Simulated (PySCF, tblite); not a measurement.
# B₂AsH₅: metal-cation adducts, NMR shifts, part 2 of 4

tblite 0.8.0 and PySCF 2.14.0. Atoms count from 0. The steps go on from the part before.

## 9. Single point (AsB₂CuH₅+): B3LYP-D3(BJ)/def2-TZVP

Geometry: PBE0-D3(BJ)/def2-SVP.

What the job is given:

```
{"job": {"kind": "sp", "xc": "B3LYP", "basis": "def2-TZVP", "d3": "d3bj", "grid": 2}, "charge": 1, "multiplicity": 1}
B     -1.353649     0.470180     0.061958
B     -0.151658    -0.650339     0.003751
As     1.743369    -0.194862     0.544341
H     -1.635251     1.107510    -0.925848
H     -1.970401     0.701811     1.075356
H     -0.278570    -1.815405    -0.278381
H      2.677353    -0.878812    -0.414913
H      2.024833     1.257013     0.277663
Cu     2.227074    -0.781116     2.717736
```

The program printed:

```text
coarse grid: 37496 points
cycle   1  E = -3914.3490050793  dE =  1.379e+01  |g| = 9.231e+00  |ddm| = 3.612e+00
cycle   2  E = -3837.6400640543  dE =  7.671e+01  |g| = 2.015e+01  |ddm| = 1.616e+01
cycle   3  E = -3910.4689217987  dE = -7.283e+01  |g| = 9.641e+00  |ddm| = 1.130e+01
cycle   4  E = -3924.1797214093  dE = -1.371e+01  |g| = 4.796e+00  |ddm| = 5.868e+00
cycle   5  E = -3912.4246306086  dE =  1.176e+01  |g| = 4.581e+00  |ddm| = 6.922e+00
cycle   6  E = -3928.3890998950  dE = -1.596e+01  |g| = 1.278e+00  |ddm| = 8.881e+00
cycle   7  E = -3928.4012101517  dE = -1.211e-02  |g| = 1.198e+00  |ddm| = 1.712e+00
cycle   8  E = -3928.9390294064  dE = -5.378e-01  |g| = 1.439e-01  |ddm| = 1.077e+00
cycle   9  E = -3928.9435184817  dE = -4.489e-03  |g| = 9.537e-02  |ddm| = 2.795e-01
cycle  10  E = -3928.9460197537  dE = -2.501e-03  |g| = 2.562e-02  |ddm| = 9.515e-02
cycle  11  E = -3928.9461165764  dE = -9.682e-05  |g| = 8.002e-03  |ddm| = 1.954e-02
cycle  12  E = -3928.9461279912  dE = -1.141e-05  |g| = 4.578e-03  |ddm| = 1.064e-02
cycle  13  E = -3928.9461310620  dE = -3.071e-06  |g| = 1.985e-03  |ddm| = 4.623e-03
final grid: 75392 points
cycle  14  E = -3928.9461493406  dE =  1.129e-06  |g| = 4.295e-03  |ddm| = 3.226e-03
cycle  15  E = -3928.9461387417  dE =  1.060e-05  |g| = 1.218e-02  |ddm| = 5.673e-03
cycle  16  E = -3928.9461511115  dE = -1.237e-05  |g| = 8.202e-04  |ddm| = 3.723e-03
cycle  17  E = -3928.9461512375  dE = -1.260e-07  |g| = 6.140e-05  |ddm| = 6.131e-04
cycle  18  E = -3928.9461512383  dE = -8.577e-10  |g| = 1.335e-05  |ddm| = 5.347e-05
converged SCF energy = -3928.9461512383
```

It took 31 s on 1 thread of AMD EPYC, shared host; peak memory 0.67 GiB.

## 10. Single point (Cu+): B3LYP-D3(BJ)/def2-TZVP

Geometry: atom.

What the job is given:

```
{"job": {"kind": "sp", "xc": "B3LYP", "basis": "def2-TZVP", "d3": "d3bj", "grid": 2}, "charge": 1, "multiplicity": 1}
Cu     0.000000     0.000000     0.000000
```

The program printed:

```text
coarse grid: 7440 points
cycle   1  E = -1637.6018263985  dE =  2.536e+00  |g| = 4.758e+00  |ddm| = 1.661e+00
cycle   2  E = -1635.1510745381  dE =  2.451e+00  |g| = 8.039e+00  |ddm| = 3.141e+00
cycle   3  E = -1639.8207937404  dE = -4.670e+00  |g| = 2.177e+00  |ddm| = 1.616e+00
cycle   4  E = -1640.2362693011  dE = -4.155e-01  |g| = 3.459e-01  |ddm| = 5.259e-01
cycle   5  E = -1640.2464066804  dE = -1.014e-02  |g| = 4.868e-02  |ddm| = 7.914e-02
cycle   6  E = -1640.2465951929  dE = -1.885e-04  |g| = 6.996e-03  |ddm| = 1.062e-02
cycle   7  E = -1640.2465991530  dE = -3.960e-06  |g| = 1.659e-04  |ddm| = 1.989e-03
final grid: 13040 points
cycle   8  E = -1640.2466086863  dE =  3.302e-09  |g| = 3.923e-04  |ddm| = 3.027e-04
cycle   9  E = -1640.2466086326  dE =  5.379e-08  |g| = 9.528e-04  |ddm| = 3.146e-04
cycle  10  E = -1640.2466086984  dE = -6.586e-08  |g| = 5.732e-06  |ddm| = 2.099e-04
cycle  11  E = -1640.2466086985  dE = -1.035e-10  |g| = 2.904e-07  |ddm| = 5.499e-05
converged SCF energy = -1640.2466086985
```

Wall time 0.6 s (1 thread of AMD EPYC, shared host).

## 11. Relaxing the molecule with GFN2-xTB

This step treats AsB₂H₅Li+, `BB[AsH2].[Li+]`.

What the job is given:

```
{"job": {"kind": "relax", "xc": "GFN2-xTB", "basis": "xTB"}, "charge": 1, "multiplicity": 1}
B     -1.404000     0.389500     0.251100
B     -0.203900    -0.671400     0.069900
As     1.714300    -0.137100     0.509300
H     -1.868200     0.987200    -0.733700
H     -1.900500     0.693400     1.340600
H     -0.327200    -1.855100    -0.185200
H      2.343700    -0.693400    -0.755500
H      1.683700     1.323000     0.036300
Li     3.222400    -0.808100     2.498600
```

The program printed:

```text
step      E/eV     max force
  0    -196.24870    1.336
  1    -196.31840    0.900
  2    -196.37226    0.816
  3    -196.38545    0.574
  4    -196.40105    0.304
  5    -196.40357    0.212
  6    -196.41043    0.157
  7    -196.41190    0.158
  8    -196.41487    0.113
  9    -196.41549    0.090
 10    -196.41641    0.110
 11    -196.41731    0.130
 12    -196.41868    0.145
 13    -196.41972    0.112
 14    -196.42035    0.066
 15    -196.42071    0.061
 16    -196.42113    0.073
 17    -196.42165    0.094
 18    -196.42217    0.077
 19    -196.42264    0.078
 20    -196.42313    0.084
 21    -196.42380    0.096
 22    -196.42471    0.121
 23    -196.42566    0.099
 24    -196.42633    0.067
 25    -196.42666    0.046
 26    -196.42687    0.046
 27    -196.42712    0.067
 28    -196.42753    0.102
 29    -196.42813    0.118
 30    -196.42876    0.091
 31    -196.42918    0.062
 32    -196.42942    0.047
 33    -196.42967    0.053
 34    -196.43012    0.081
 35    -196.43082    0.107
 36    -196.43158    0.101
 37    -196.43209    0.066
 38    -196.43236    0.047
 39    -196.43260    0.064
 40    -196.43294    0.065
 41    -196.43323    0.040
 42    -196.43335    0.017
 43    -196.43338    0.014
 44    -196.43340    0.013
 45    -196.43344    0.020
 46    -196.43351    0.027
 47    -196.43360    0.032
 48    -196.43369    0.030
 49    -196.43375    0.024
 50    -196.43380    0.023
 51    -196.43386    0.032
 52    -196.43392    0.035
 53    -196.43397    0.027
 54    -196.43400    0.015
 55    -196.43403    0.016
 56    -196.43405    0.016
 57    -196.43409    0.022
 58    -196.43412    0.021
 59    -196.43414    0.010
```

The steps of the relaxation: (not every step is listed)

```
step  energy from step 0 (eV)  largest force (eV/Å)
   0                   0.0000                1.3359
   1                  -0.0697                0.9000
   2                  -0.1236                0.8160
   3                  -0.1367                0.5741
   4                  -0.1523                0.3035
   5                  -0.1549                0.2124
   6                  -0.1617                0.1567
   7                  -0.1632                0.1580
   8                  -0.1662                0.1126
  12                  -0.1700                0.1448
  16                  -0.1724                0.0733
  20                  -0.1744                0.0843
  24                  -0.1776                0.0667
  28                  -0.1788                0.1019
  32                  -0.1807                0.0469
  36                  -0.1829                0.1009
  40                  -0.1842                0.0650
  44                  -0.1847                0.0127
  48                  -0.1850                0.0300
  52                  -0.1852                0.0351
  54                  -0.1853                0.0154
  55                  -0.1853                0.0164
  56                  -0.1853                0.0160
  57                  -0.1854                0.0224
  58                  -0.1854                0.0206
  59                  -0.1854                0.0101
```

Distances of close pairs at the start and the end, largest changes first:

```
   bond  before (Å)  after (Å)  change (Å)
As2–Li8       2.585      2.493      -0.092
  B0–H3       1.242      1.172      -0.070
  B0–H4       1.235      1.172      -0.063
  B1–H5       1.217      1.175      -0.042
 As2–H7       1.535      1.501      -0.034
 B1–As2       2.039      2.014      -0.026
 As2–H6       1.518      1.502      -0.016
  B0–B1       1.612      1.602      -0.010
```

The end geometry stands in the next job.

## 12. Infrared spectrum with GFN2-xTB

What the job is given:

```
{"job": {"kind": "ir", "xc": "GFN2-xTB", "basis": "xTB"}, "charge": 1, "multiplicity": 1}
B     -1.420362     0.397719     0.185710
B     -0.260249    -0.705171     0.125315
As     1.638455    -0.257733     0.624374
H     -1.701765     1.076340    -0.727191
H     -2.019517     0.637160     1.164327
H     -0.392519    -1.834177    -0.173341
H      2.245026    -0.648513    -0.693453
H      1.695623     1.196722     0.258543
Li     3.475599    -0.634383     2.267071
```

The program printed:

```text
mode    cm-1     km/mol
  1      49.5     48.05
  2      69.3     45.56
  3     117.1      0.59
  4     182.7      7.04
  5     292.2      0.78
  6     346.4     95.72
  7     398.5     10.35
  8     467.3      0.87
  9     597.7     65.85
 10     627.3     44.20
 11     722.9     38.81
 12     747.3     55.57
 13     859.7     25.96
 14     973.4     56.46
 15     996.6    142.38
 16    1118.3      8.16
 17    1893.2    529.09
 18    1907.2    473.76
 19    2584.1     45.25
 20    2613.3     16.42
 21    2633.4     26.74
ZPE 120.809  H(298)-E 143.717  G(298)-E 39.064 kJ/mol  S 351.01 J/(mol K)
```

Which atoms move in the most intense modes:

```
cm⁻¹  km/mol                               atoms
  50    48.0         Li8 59 %, B0 16 %, As2 13 %
 346    95.7                            Li8 91 %
 598    65.8                    H6 72 %, H5 15 %
 747    55.6  H7 23 %, H3 19 %, B0 18 %, H4 16 %
 973    56.5  B1 37 %, H6 17 %, H7 16 %, B0 14 %
 997   142.4           H7 36 %, H6 32 %, B1 17 %
1893   529.1                             H6 95 %
1907   473.8                             H7 95 %
```

## 13. Relaxing the molecule at PBE0-D3(BJ)/def2-SVP

This step treats AsB2H5Li+, `BB[AsH2].[Li+]`.

Settings changed since step 12:

```diff
@@ -1,2 +1,2 @@
-{"job": {"kind": "ir", "xc": "GFN2-xTB", "basis": "xTB"}, "charge": 1, "multiplicity": 1}
+{"job": {"xc": "PBE0", "basis": "def2-SVP", "d3": "d3bj", "grid": 1, "kind": "geom"}, "charge": 1, "multiplicity": 1}
 B     -1.420362     0.397719     0.185710
```

The program printed:

```text
step   0  E = -2295.15200316  max force = 0.017089
step   1  E = -2295.15741787  max force = 0.007263
step   2  E = -2295.15807766  max force = 0.002870
step   3  E = -2295.15836505  max force = 0.003099
step   4  E = -2295.15818196  max force = 0.004348
step   5  E = -2295.15853340  max force = 0.001162
step   6  E = -2295.15858731  max force = 0.000715
step   7  E = -2295.15860210  max force = 0.000304
optimisation converged
```

Wall time 40 s (1 thread of AMD EPYC, shared host).

The steps of the relaxation: (the energy doesn't fall at every step)

```
step  energy from step 0 (eV)  largest force component (eV/Å)
   0                   0.0000                          0.8788
   1                  -0.1473                          0.3735
   2                  -0.1653                          0.1476
   3                  -0.1731                          0.1594
   4                  -0.1681                          0.2236
   5                  -0.1777                          0.0598
   6                  -0.1792                          0.0368
   7                  -0.1796                          0.0156
```

Close pairs (by a distance rule), those that changed most:

```
   bond  before (Å)  after (Å)  change (Å)
As2–Li8       2.493      2.550      +0.057
  B0–B1       1.602      1.643      +0.041
  B0–H3       1.172      1.209      +0.037
  B0–H4       1.172      1.209      +0.037
  B1–H5       1.175      1.206      +0.031
 B1–As2       2.014      2.024      +0.011
 As2–H7       1.501      1.507      +0.006
 As2–H6       1.502      1.508      +0.005
```

The final coordinates are the input of the step that follows.

```
                         at the end point                 value
  point group (found at 0.08 Å tolerance)                    C1
rotational constants (GHz, main isotopes)  11.689, 2.708, 2.490
```

## 14. Single point (AsB2H5Li+): B3LYP-D3(BJ)/def2-TZVP

Geometry: PBE0-D3(BJ)/def2-SVP.

What the job is given:

```
{"job": {"kind": "sp", "xc": "B3LYP", "basis": "def2-TZVP", "d3": "d3bj", "grid": 2}, "charge": 1, "multiplicity": 1}
B     -1.407819     0.426401     0.247523
B     -0.195925    -0.666854     0.056266
As     1.733651    -0.171580     0.414968
H     -1.798443     1.063654    -0.703101
H     -1.924573     0.649849     1.317817
H     -0.331835    -1.827776    -0.241932
H      2.468864    -0.741691    -0.771339
H      1.848729     1.297537     0.098205
Li     2.865265    -0.802349     2.611341
```

The program printed:

```text
coarse grid: 35136 points
cycle   1  E = -2295.9117388734  dE = -5.508e-01  |g| = 4.515e-01  |ddm| = 2.167e+00
cycle   2  E = -2295.9143149545  dE = -2.576e-03  |g| = 4.456e-01  |ddm| = 5.518e-01
cycle   3  E = -2295.9345349192  dE = -2.022e-02  |g| = 4.108e-02  |ddm| = 2.566e-01
cycle   4  E = -2295.9349038133  dE = -3.689e-04  |g| = 1.146e-02  |ddm| = 4.912e-02
cycle   5  E = -2295.9349453745  dE = -4.156e-05  |g| = 2.887e-03  |ddm| = 1.300e-02
cycle   6  E = -2295.9349480931  dE = -2.719e-06  |g| = 7.163e-04  |ddm| = 3.173e-03
final grid: 73200 points
cycle   7  E = -2295.9350020237  dE =  1.909e-08  |g| = 8.576e-04  |ddm| = 2.034e-03
cycle   8  E = -2295.9350019323  dE =  9.142e-08  |g| = 1.065e-03  |ddm| = 1.684e-03
cycle   9  E = -2295.9350022409  dE = -3.086e-07  |g| = 4.008e-05  |ddm| = 8.873e-04
cycle  10  E = -2295.9350022415  dE = -5.539e-10  |g| = 1.193e-05  |ddm| = 5.539e-05
converged SCF energy = -2295.9350022415
```

Run time: 8 s. Hardware: 1 thread of AMD EPYC, shared host; peak memory 0.58 GiB.

## 15. Single point (Li+): B3LYP-D3(BJ)/def2-TZVP

Geometry: atom.

What the job is given:

```
{"job": {"kind": "sp", "xc": "B3LYP", "basis": "def2-TZVP", "d3": "d3bj", "grid": 2}, "charge": 1, "multiplicity": 1}
Li     0.000000     0.000000     0.000000
```

The program printed:

```text
coarse grid: 1080 points
cycle   1  E = -7.2855045098  dE =  1.879e-01  |g| = 3.520e-02  |ddm| = 6.543e-01
cycle   2  E = -7.2856622912  dE = -1.578e-04  |g| = 7.375e-03  |ddm| = 1.851e-02
cycle   3  E = -7.2856663939  dE = -4.103e-06  |g| = 2.019e-04  |ddm| = 2.198e-03
final grid: 10848 points
cycle   4  E = -7.2860472273  dE = -1.564e-07  |g| = 6.941e-05  |ddm| = 8.253e-04
cycle   5  E = -7.2860472276  dE = -2.585e-10  |g| = 8.638e-06  |ddm| = 1.466e-05
converged SCF energy = -7.2860472276
```

Run time: 0.09 s. Hardware: 1 thread of AMD EPYC, shared host.

## 16. Geometry optimisation with GFN2-xTB

This step treats AsB₂H₅Mg (+2), `BB[AsH2].[Mg+2]`.

What the job is given:

```
{"job": {"kind": "relax", "xc": "GFN2-xTB", "basis": "xTB"}, "charge": 2, "multiplicity": 1}
B     -1.404000     0.389500     0.251100
B     -0.203900    -0.671400     0.069900
As     1.714300    -0.137100     0.509300
H     -1.868200     0.987200    -0.733700
H     -1.900500     0.693400     1.340600
H     -0.327200    -1.855100    -0.185200
H      2.343700    -0.693400    -0.755500
H      1.683700     1.323000     0.036300
Mg     3.302200    -0.843500     2.603500
```

The program printed:

```text
step      E/eV     max force
  0    -185.88532    1.246
  1    -185.97110    0.935
  2    -186.09501    1.287
  3    -186.14115    0.766
  4    -186.22873    1.126
  5    -186.26839    1.010
  6    -186.34289    0.626
  7    -186.35590    0.543
  8    -186.38191    0.466
  9    -186.39576    0.344
 10    -186.40714    0.355
 11    -186.41286    0.278
 12    -186.41748    0.220
 13    -186.42015    0.180
 14    -186.42184    0.160
 15    -186.42329    0.163
 16    -186.42485    0.151
 17    -186.42629    0.151
 18    -186.42758    0.151
 19    -186.42886    0.130
 20    -186.43024    0.108
 21    -186.43166    0.106
 22    -186.43300    0.122
 23    -186.43441    0.142
 24    -186.43616    0.137
 25    -186.43815    0.136
 26    -186.43983    0.121
 27    -186.44117    0.129
 28    -186.44281    0.148
 29    -186.44567    0.241
 30    -186.45018    0.334
 31    -186.45495    0.309
 32    -186.45845    0.146
 33    -186.45987    0.100
 34    -186.46073    0.114
 35    -186.46252    0.172
 36    -186.46520    0.194
 37    -186.46835    0.164
 38    -186.47068    0.146
 39    -186.47202    0.117
 40    -186.47274    0.126
 41    -186.47355    0.114
 42    -186.47442    0.081
 43    -186.47515    0.068
 44    -186.47548    0.054
 45    -186.47587    0.057
 46    -186.47619    0.054
 47    -186.47666    0.065
 48    -186.47740    0.086
 49    -186.47844    0.097
 50    -186.47941    0.070
 51    -186.48005    0.061
 52    -186.48047    0.060
 53    -186.48092    0.064
 54    -186.48156    0.073
 55    -186.48249    0.093
 56    -186.48366    0.095
 57    -186.48481    0.091
 58    -186.48561    0.069
 59    -186.48599    0.040
 60    -186.48611    0.026
 61    -186.48617    0.020
 62    -186.48622    0.031
 63    -186.48628    0.025
 64    -186.48638    0.031
 65    -186.48662    0.039
 66    -186.48684    0.046
 67    -186.48721    0.049
 68    -186.48765    0.057
 69    -186.48796    0.040
 70    -186.48808    0.021
 71    -186.48811    0.020
 72    -186.48813    0.019
 73    -186.48818    0.018
 74    -186.48827    0.029
 75    -186.48838    0.029
 76    -186.48844    0.018
 77    -186.48846    0.006
```

Step by step: (not every step is listed)

```
step  energy from step 0 (eV)  largest force (eV/Å)
   0                   0.0000                1.2461
   1                  -0.0858                0.9345
   2                  -0.2097                1.2874
   3                  -0.2558                0.7660
   4                  -0.3434                1.1257
   5                  -0.3831                1.0099
   6                  -0.4576                0.6263
   7                  -0.4706                0.5426
   8                  -0.4966                0.4664
  14                  -0.5365                0.1599
  20                  -0.5449                0.1078
  26                  -0.5545                0.1211
  32                  -0.5731                0.1462
  38                  -0.5854                0.1461
  44                  -0.5902                0.0544
  50                  -0.5941                0.0697
  56                  -0.5983                0.0954
  62                  -0.6009                0.0314
  68                  -0.6023                0.0572
  72                  -0.6028                0.0186
  73                  -0.6029                0.0185
  74                  -0.6029                0.0289
  75                  -0.6031                0.0295
  76                  -0.6031                0.0178
  77                  -0.6031                0.0059
```

Close pairs (by a distance rule), those that changed most:

```
   bond  before (Å)  after (Å)  change (Å)
As2–Mg8       2.721      2.452      -0.269
  B0–H3       1.242      1.174      -0.068
  B0–H4       1.235      1.178      -0.058
  B1–H5       1.217      1.182      -0.035
  B0–B1       1.612      1.579      -0.033
 As2–H7       1.535      1.519      -0.016
 B1–As2       2.039      2.050      +0.010
 As2–H6       1.518      1.518      -0.000
```

The end geometry stands in the next job.

## 17. Infrared spectrum with GFN2-xTB

What the job is given:

```
{"job": {"kind": "ir", "xc": "GFN2-xTB", "basis": "xTB"}, "charge": 2, "multiplicity": 1}
B     -1.439545     0.353468     0.033741
B     -0.261025    -0.625144     0.417971
As     1.718878    -0.113122     0.554986
H     -1.855481     0.589494    -1.038047
H     -2.108676     0.849492     0.866056
H     -0.500764    -1.771653     0.579815
H      2.273450    -0.254705    -0.850878
H      2.016029     1.366316     0.727296
Mg     3.497243    -1.201541     1.845348
```

The program printed:

```text
mode    cm-1     km/mol
  1      53.3     11.70
  2      72.7      9.79
  3     153.7      2.79
  4     190.8      6.25
  5     257.6     10.95
  6     280.1      2.82
  7     380.0     10.16
  8     423.6     51.68
  9     560.2     32.43
 10     570.7     24.44
 11     670.9     45.28
 12     686.5     12.86
 13     779.3     54.33
 14     867.4     82.33
 15     960.2     48.52
 16    1022.4     10.23
 17    1771.4    110.72
 18    1793.9     37.04
 19    2496.5      9.35
 20    2536.6     76.14
 21    2585.2     49.34
ZPE 114.322  H(298)-E 137.877  G(298)-E 30.366 kJ/mol  S 360.59 J/(mol K)
```

The strongest bands and the atoms that carry them (share of the mass-weighted mode):

```
cm⁻¹  km/mol                               atoms
 424    51.7  H3 31 %, H4 27 %, B1 17 %, B0 12 %
 671    45.3  H3 29 %, B0 21 %, H4 15 %, H5 15 %
 779    54.3                    H5 64 %, B0 12 %
 867    82.3                    H7 46 %, H6 45 %
 960    48.5                    H3 47 %, H4 41 %
1771   110.7                    H7 74 %, H6 25 %
2537    76.1                             H4 92 %
2585    49.3                             H3 91 %
```

[end of part 2 of 4]
